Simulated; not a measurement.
Input for the program: U-CCSD(T)/cc-pVTZ on CH3 (SMILES [CH3]), 2S+1 = 2, a point of a bond scan (R = 2.482 Å).

Input:
```yaml
crystal:
  periodic: [false, false, false]
  atoms:
    - {symbol: C, position_ang: [-0.00000000, -0.00000000, -0.00000000]}
    - {symbol: H, position_ang: [2.45902621, -0.33485123, -0.00533218]}
    - {symbol: H, position_ang: [-0.66064567, -0.85310733, 0.00453146]}
    - {symbol: H, position_ang: [-0.40849616, 0.99869481, -0.00221313]}
basis:
  gaussian:
    orbitals: cc-pVTZ
magnetization: {spin_polarized: true, initial_magnetization: 1}
correlation: {method: ccsd_t, electrons: outside_noble_gas}
scf: {omitted_lower_state_checks: [cluster_reference]}
```

The log:

```
WARN dft: RAYON_NUM_THREADS=1 ignored (pool sized by the plan → 1); use --threads N
Functional definition: HF
these checks for a lower state are left out or cut short: cluster_reference
integrals: 0.07 GiB planned
391 factors; integrals over basis functions are off by at most 1.5e-3 eV
mean field: 0.10 GiB planned
mean field evaluation 1: about -1068.6493 eV, gradient 1.3e1 eV
mean field evaluation 2: about -1068.6486 eV, gradient 1.3e1 eV
mean field evaluation 4: about -1070.6818 eV, gradient 3.4e0 eV
mean field evaluation 8: about -1070.4469 eV, gradient 4.0e-1 eV
mean field evaluation 16: about -1073.1717 eV, gradient 9.1e-7 eV
mean field evaluation 32: about -1072.4584 eV, gradient 4.4e-3 eV
mean field evaluation 64: about -1070.6832 eV, gradient 3.4e0 eV
mean field -1073.17165612 eV, -39.4383309405 hartree, gradient 2.1e-6 eV, S^2 1.688398; 8 other end points of the search recorded, 0 dependent functions left out
1 core orbitals not correlated
reference -1073.17165612 eV, -39.4383309405 hartree; 4, 3 occupied and 67, 68 virtual orbitals, 391 factors
second order -3.26518817 eV of doubles, -0.00000000 eV of singles
coupled cluster: 0.20 GiB planned
cycle   1  -3.64878139 eV  change   -3.8e-1 eV  update   4.2e-2
cycle   2  -3.78951353 eV  change   -1.4e-1 eV  update   1.9e-2
cycle   3  -3.80929196 eV  change   -2.0e-2 eV  update   1.1e-2
cycle   4  -3.81430694 eV  change   -5.0e-3 eV  update   8.3e-3
cycle   5  -3.82569256 eV  change   -1.1e-2 eV  update   7.0e-3
cycle   6  -3.84321973 eV  change   -1.8e-2 eV  update   5.4e-3
cycle   7  -3.85111623 eV  change   -7.9e-3 eV  update   3.2e-3
cycle   8  -3.85425620 eV  change   -3.1e-3 eV  update   2.4e-3
cycle   9  -3.85765985 eV  change   -3.4e-3 eV  update   1.9e-3
cycle  10  -3.86017104 eV  change   -2.5e-3 eV  update   1.2e-3
cycle  11  -3.86072140 eV  change   -5.5e-4 eV  update   5.4e-4
cycle  12  -3.86086839 eV  change   -1.5e-4 eV  update   1.9e-4
cycle  13  -3.86084762 eV  change    2.1e-5 eV  update   6.0e-5
cycle  14  -3.86083979 eV  change    7.8e-6 eV  update   2.1e-5
cycle  15  -3.86085105 eV  change   -1.1e-5 eV  update   8.3e-6
cycle  16  -3.86085219 eV  change   -1.1e-6 eV  update   3.2e-6
coupled cluster: 0.20 GiB planned
perturbative correction -0.12941042 eV, -0.0047557451 hartree
Total energy: -1077.16191873 eV, -39.5849703868 hartree
Checks for a lower state left out: cluster_reference
```

The run converged. Its determinant has ⟨S²⟩ = 1.69, a mixture of spin states.

Cost: around 1.8 core-seconds (rough).
